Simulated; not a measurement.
Molecule: NH, net charge 0, singlet state. 
Geometry from a B3LYP-D3(BJ)/def2-TZVP optimisation:
```xyz
2

N      0.0000     0.0000    -0.1300
H      0.0000     0.0000     0.9099
```
Charge 0, spin multiplicity 1.

Wanted: vertical triplet-singlet gap (E(triplet) - E(singlet); each state is the SCF solution reached for its spin; the singlet is the spin-restricted closed-shell solution at every level, a one-determinant stand-in for the two-determinant ¹Δ state; its T1 is only 0.008, but its largest doubles amplitude is about 0.2), in kcal/mol. Correlated levels leave the core frozen; radicals and triplets are spin-unrestricted; no spin-orbit term is included. No relativistic terms. CBS(X,Y): correlation extrapolated as X^-3; Hartree-Fock from the larger set.

CCSD(T)/CBS(aug-cc-pVTZ,aug-cc-pVQZ) gives -42.8 kcal/mol.

### Question
Another calculation gave -51.1 kcal/mol. Which level was it?
A) r2SCAN/def2-TZVPD
B) wB97M-V/def2-TZVPD
C) B2PLYP/def2-TZVPD
D) PBE0/def2-TZVPD

### Answer
C, B2PLYP/def2-TZVPD. The others give -47.0 (wB97M-V), -55.9 (PBE0), -60.0 (r2SCAN) kcal/mol.
